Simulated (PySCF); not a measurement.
# How does the mean 13C shielding change from KT3/pcSseg-2 to PBE0/pcSseg-2?

All runs: PySCF with density fitting, gas phase, non-relativistic, closed shells, each molecule at its own PBE0-D3(BJ)/def2-TZVP geometry. Shieldings use GIAOs. KT3: no exact exchange; PBE0: 25 % exact exchange.

Mean 13C shielding (ppm):

| molecule | KT3/pcSseg-2 | PBE0/pcSseg-2 |
| --- | --- | --- |
| C#N | 83.0 | 71.5 |
| [C-]#[NH+] | 23.8 | 3.2 |
| C=CCC | 105.7 | ? |
| CCPCC | 163.5 | 168.2 |
| C1CCC1 | 154.5 | 160.4 |
| CC1CC1 | 171.8 | 174.8 |
| N#Cc1ccccc1 | 58.2 | 49.4 |

Problem. Predict the missing value of `C=CCC` from the other molecules.

Solution. The functional change moves the other 6 molecules by -4.6 ppm on average (standard deviation 10.7), which puts `C=CCC` at 105.7 − 4.6 = 101.1 ppm. A straight line through the pairs, y = 1.165x − 22.56, gives 100.6 ppm. The run gave 103.4 ppm: the mean change misses by 2.3, the line by 2.8 ppm.

Problem. Which of the two rules would one have trusted beforehand?

Solution. Leaving out each listed molecule in turn and predicting it from the rest, the mean change misses by 10.90 ppm on average and the line by 3.74; so the fitted line, and for `C=CCC` it wasn't the closer one.

Problem. Is the change the same for all, and does it alter the order of the molecules?

Solution. Among the 6 molecules with both values given it runs from -20.6 ppm for `[C-]#[NH+]` to +5.9 ppm for `C1CCC1`; `C=CCC` moves by -2.3 ppm, inside this range. The change is not of one sign for all. No pair among the 6 changes order.

The figures describe these molecules alone; neither level is taken as the truth.

Wall times with 3 to 16 atoms in the input: PBE0/pcSseg-2 NMR shielding (7 runs), 1.9 to 56 s each; KT3/pcSseg-2 NMR shielding (7 runs), 1.4 to 67 s each. They ran on 1 to 2 threads of various Arm Neoverse and Intel Xeon processors. This isn't a like-for-like benchmark. The hosts were shared with other jobs.
